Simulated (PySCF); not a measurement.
Symmetry of computed structures. Computed with PBE0/pcSseg-1 in PySCF (dipole) on a GFN2-xTB geometry, gas phase. The symmetry is that of the one conformer found, every atom within 0.08 Å of its image; none is proved a minimum here.

(1) Point group, rotor type and polarity of vinylacetylene (`C#CC=C`)?

(2) Point group, rotor type and polarity of `[F:1][c:2]1[cH:3][n:4][cH:5][n:6]1[SiH2:7][NH:8][SiH3:9]` with C5–N6–Si7–N8 99°, N6–Si7–N8–Si9 17°?

(3) What symmetry has `[CH3:1][CH2:2][CH2:3][CH2:4][CH3:5]` with C1–C2–C3–C4 180°, C2–C3–C4–C5 180° (n-pentane)?

(4) `[CH3:1][C@H:2]1[CH2:3][C@H:4]([SiH3:5])[CH2:6]1` with C1–C2–C3–C4 133°, C2–C3–C4–Si5 104°, C3–C4–C6–C2 12°, C1–C2–C6–C4 -133°: symmetry, top, dipole?

(5) `[F:1][c:2]1[cH:3][p:4][cH:5][c:6]2[cH:7][cH:8][cH:9][cH:10][c:11]12`: symmetry, top, dipole?

Answers

(1) Cs; near-prolate asymmetric top; symmetry number 1; 2 operations, which sort the 8 atoms into 8 sets; dipole 0.43 D, in the ab plane, which is the mirror.

(2) C1; asymmetric top; symmetry number 1; this conformer is chiral (no improper operation); dipole 3.90 D.

(3) C2v; near-prolate asymmetric top; symmetry number 2; 4 operations, which sort the 17 atoms into 7 sets; dipole 0.07 D; A, B, C = 17032, 1974, 1871 MHz; heavy atoms equivalent by symmetry: C1/C5, C2/C4.

(4) Cs; near-prolate asymmetric top; symmetry number 1; 2 operations, which sort the 18 atoms into 13 sets; dipole 0.74 D, in the ac plane, which is the mirror; A, B, C = 7251, 1511, 1430 MHz; heavy atoms equivalent by symmetry: C3/C6.

(5) Cs; asymmetric top; symmetry number 1; 2 operations, which sort the 17 atoms into 17 sets; dipole 2.10 D, in the ab plane, which is the mirror; A, B, C = 1613, 908.0, 581.0 MHz; heavy atoms equivalent by symmetry: none.

Timing: 5 timed runs behind this (PBE0/pcSseg-1 NMR shielding; inputs of 8 to 18 atoms) needed 3.2 s to 2.1 min of wall time each (median 22 s), on one thread of Arm Neoverse V1 (where recorded). Some hosts were shared with other jobs, which can slow a run.
